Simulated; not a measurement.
The input, for the program:

```yaml
crystal:
  periodic: [false, false, false]
  atoms:
    - {symbol: Li, position_ang: [0.000000, 0.000000, 0.000000]}
    - {symbol: Mg, position_ang: [0.000000, 0.000000, 5.504000]}
basis:
  gaussian: {orbitals: def2-TZVPP}
total_charge: -1
magnetization: {spin_polarized: false, initial_magnetization: 2}
correlation: {method: fci, electrons: all}
output: {forces: true}
```

```sh
$ dft run in.yaml --threads 1 --pin off --events-out ev --progress --plain --max-ram 2393MiB
```

**Question.** One thing in this input was set wrong on purpose, beside settings that are merely unusual. What is the gravest fault, and what does the program do?

**Answer.** Too large for memory. How the run ends: out of memory.
```
710 factors; integrals over basis functions are off by at most 1.7e-7 eV
mean field evaluation 1: about -5632.8713 eV, gradient 3.3e0 eV
mean field evaluation 2: about -5632.8949 eV, gradient 3.3e0 eV
mean field evaluation 4: about -5633.1836 eV, gradient 6.9e-1 eV
mean field evaluation 8: about -5633.2041 eV, gradient 1.8e-2 eV
mean field evaluation 16: about -5632.7326 eV, gradient 2.5e0 eV
mean field evaluation 32: about -5628.1772 eV, gradient 8.6e0 eV
mean field evaluation 64: about -5632.7606 eV, gradient 2.6e-1 eV
mean field evaluation 96: about -5630.6823 eV, gradient 3.9e0 eV
mean field evaluation 128: about -5633.1839 eV, gradient 6.9e-1 eV
mean field -5633.20413235 eV, -207.0164335411 hartree, gradient 4.0e-6 eV, S^2 2.000000; 14 other end points of the search recorded, 0 dependent functions left out
mean field evaluation 160: about -5633.2485 eV, gradient 1.1e-1 eV
mean field evaluation 192: about -5632.8514 eV, gradient 2.7e-1 eV
mean field evaluation 224: about -5632.8317 eV, gradient 2.3e-1 eV
reference -5633.20413235 eV, -207.0164335411 hartree; 9, 7 occupied and 42, 44 virtual orbitals, 710 factors
Error: with its determinants' occupation strings, the run needs 21.51 GiB of memory, and 2.33 GiB are given
refused for memory
```

Timing: the run behind this (2 atoms in its input) lasted 1.9 s of wall time on one thread of Arm Neoverse V2. The host was shared, and the program was a development build.
